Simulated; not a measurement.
`C1[C@H]2[C@@H]3[C@H]2[C@@H]2[C@H]1[C@H]32`, charge 0, multiplicity 1.

**Question.** Give a relaxed structure at PBE0-D4/def2-TZVP. (An estimate is asked.)

**Answer.** Computed: 
Z-matrix (Å, degrees):
```
C
C 1 1.506
C 1 1.506 2 98.8
H 1 1.094 2 112.3 3 -118.5
H 1 1.094 2 112.3 3 118.5
C 2 1.507 1 110.6 3 32.3
C 2 1.507 1 110.6 3 -32.3
H 2 1.083 1 122.1 3 180.0
C 3 1.507 1 110.6 2 -32.3
C 3 1.507 1 110.6 2 32.3
H 3 1.083 1 122.1 2 180.0
H 6 1.080 2 124.6 1 137.7
H 7 1.080 2 124.6 1 -137.7
H 9 1.080 3 124.6 1 -137.7
H 10 1.080 3 124.6 1 137.7
```
Point group C2v.
This is one stationary point; other conformers may exist.

Wall-clock time of a run on this molecule: PBE0-D4/def2-TZVP vibrational analysis, 3.8 min. It ran on one NVIDIA H100 GPU, with 2 threads of AMD EPYC 7R13. Shared host and GPU; development build.
